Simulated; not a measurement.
The input (input.yaml):

```yaml
crystal:
  periodic: [false, false, false]
  atoms:
    - { symbol: "N", position_ang: [-0.4307, 0.8967, -0.1053] }
    - { symbol: C, position_ang: [-0.0668, -0.3276, 0.0513] }
    - { symbol: O, position_ang: [1.2307, -0.458, -0.0481] }
    - { symbol: S, position_ang: [-0.9133, -1.6381, 0.3363] }
    - { symbol: H, position_ang: [-1.4601, 1.165, -0.0917] }
    - { symbol: H, position_ang: [0.1956, 1.6893, -0.2909] }
    - { symbol: H, position_ang: [1.5058, -1.3952, 0.1026] }
basis:
  gaussian: { orbitals: def2-SVP }
hamiltonian:
  xc: pbe0
  dispersion: d4
relax:
  f_tol: 0.015
  max_steps: 40
output:
  orbitals: {}
```

Launched with:

```bash
$ dft run input.yaml --threads 1 --pin off --max-ram 2048MiB --backend cpu --events-out ev --progress --plain --runs-dir out
```

Hardware: 1 thread of Arm Neoverse V1 (shared host).

Task: Roughly how long does this run take, and how much memory?

Result: 19 s, with a peak of 0.14 GiB, for 6 ionic steps.
